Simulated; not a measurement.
Species: Cr, charge 1, sextet.

Total energies in hartree. Open shells are spin-unrestricted; no spin-orbit coupling. The -DK rows use spin-free X2C, correlate 3s3p of the metal (1s2s2p frozen) and give its partners the cc-pVXZ-DK valence sets. Open-shell metal atoms are single determinants of the lowest configuration found, not pure terms.

```tsv
species	HF/cc-pwCVTZ-DK	CCSD(T)/cc-pwCVTZ-DK	HF/cc-pwCVQZ-DK	CCSD(T)/cc-pwCVQZ-DK	CCSDT(Q)/cc-pwCVTZ-DK
1: Cr+ (sextet)	-1049.43740	-1049.92511	-1049.43802	-1049.95053	-1049.92521
2: Cr++ (quintet)	-1048.88630	-1049.32292	-1048.88710	-1049.34555	-1049.32312
```

### Question
Work out the second ionisation energy (Cr++ (quintet) against Cr+ (sextet)) in eV: take Hartree-Fock from cc-pwCVQZ-DK, extrapolate the CCSD(T) correlation energy as X^-3 (X = 3, 4), and add CCSDT(Q) - CCSD(T) in cc-pwCVTZ-DK. 1 hartree = 27.211 eV.

### Answer

Species 1: correlation (64·(-0.51251) - 27·(-0.48771))/37 = -0.53061; step -0.00010; E1 = -1049.43802 + (-0.53061) + (-0.00010) = -1049.96873
Species 2: correlation (64·(-0.45845) - 27·(-0.43662))/37 = -0.47438; step -0.00020; E2 = -1048.88710 + (-0.47438) + (-0.00020) = -1049.36168
-1·E1 +1·E2 = 0.60705 hartree = 16.52 eV. Measured: 16.49 eV (NIST values in pymatgen's periodic table), between the lowest fine-structure levels. The composite differs from it by +0.03 eV; spin-orbit terms and the partners' cores are not in it.
